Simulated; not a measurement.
Relaxing HfTa₂

Computed with DFT PBE, scalar-relativistic, plane waves, PAW. Cutoff 420 eV, Γ-centred k mesh, Gaussian smearing, no spin polarisation in the final step.

HfTa₂ was placed on the MoSi2 (C11b) structure type (I4/mmm, No. 139), with Hf in place of Mo, Ta in place of Si, at a guessed volume.

```xyz
3
Lattice="-1.7327 1.7327 4.2505 1.7327 -1.7327 4.2505 1.7327 1.7327 -4.2505" Properties=species:S:1:pos:R:3 pbc="T T T"
Hf    0.0000    0.0000    0.0000
Ta    0.0000    0.0000    5.6532
Ta    0.0000    0.0000    2.8478
```

Cell and atoms relax at zero pressure; the relaxation can't lower the symmetry of the start. After a coarse first stage the cell is made exact in the group found at 0.06 Å.

The zero of energy is the elements' standard structures at the same level; no fitted shifts are applied.

**Question.** Which crystal results?

**Answer.** It keeps I4/mmm (No. 139). The result has the MoSi2 (C11b) structure. Conventional cell: a = 3.394 Å, c = 10.246 Å. Hf has 8 Ta at 3.03 Å, 2 Ta at 3.27 Å and 4 Hf at 3.39 Å; Ta has 4 Ta at 2.79 Å, 4 Hf at 3.03 Å, 1 Hf at 3.27 Å and 4 Ta at 3.39 Å (next Ta at 3.70 Å).

```cif
data_structure
_symmetry_space_group_name_H-M 'I4/mmm'
_symmetry_Int_Tables_number 139
_cell_length_a 3.3944
_cell_length_b 3.3944
_cell_length_c 10.2463
_cell_angle_alpha 90.000
_cell_angle_beta 90.000
_cell_angle_gamma 90.000
_cell_volume 118.05
loop_
_atom_site_label
_atom_site_type_symbol
_atom_site_symmetry_multiplicity
_atom_site_Wyckoff_symbol
_atom_site_fract_x
_atom_site_fract_y
_atom_site_fract_z
_atom_site_occupancy
Hf1 Hf 2 a 0.00000 0.00000 0.00000 1
Ta1 Ta 4 e 0.50000 0.50000 0.18062 1
```

**Question.** What are its volume, energy, density and gap?

**Answer.** The volume per atom is 19.68 Å³, the density is 15.20 g/cm³ and the energy over the elements is 0.09 eV/atom. The gap on the 20×20×20 mesh is 0 eV (a metal).

The final run used a 20×20×20 mesh on its 3-atom cell and 0.10 eV smearing. The k mesh leaves about 4 meV/atom of noise in metals. Spin–orbit coupling is left out. A structure relaxed within its symmetry needn't be a true minimum. The steps took about 6 core-minutes in all.